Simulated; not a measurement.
Trial structure: Hydrogen cyanide (intended: SMILES C#N), positions of C1 and N2 exchanged.

```xyz
3

C      1.1112     0.0141     0.0090
N     -0.0259    -0.0011     0.0003
H     -1.0853    -0.0129    -0.0093
```
Charge 0, spin multiplicity 1.

**Question.** Describe the outcome of relaxing it with PBE/6-31G, restricted.

**Answer.** After 5 energy evaluations the energy has fallen by 0.271 eV and it keeps the bonding that the shown geometry already has, which is not the intended one. The end point (C∞v): minimum.

Final geometry:
```xyz
3

C      1.1338     0.0140     0.0094
N     -0.0636    -0.0008    -0.0005
H     -1.0701    -0.0132    -0.0089
```

Another start of this set ends 0.71 eV lower at this level (the intended structure, SMILES C#N; C∞v). Bonds are judged by distance (1.2 times the sum of covalent radii, 1.32 for bridging hydrogen, 1.5 where pieces are held stiffly; atoms across a flat four-ring of two O, N, S or halogen bridges, and doubly bridged s-block atoms, are not joined).
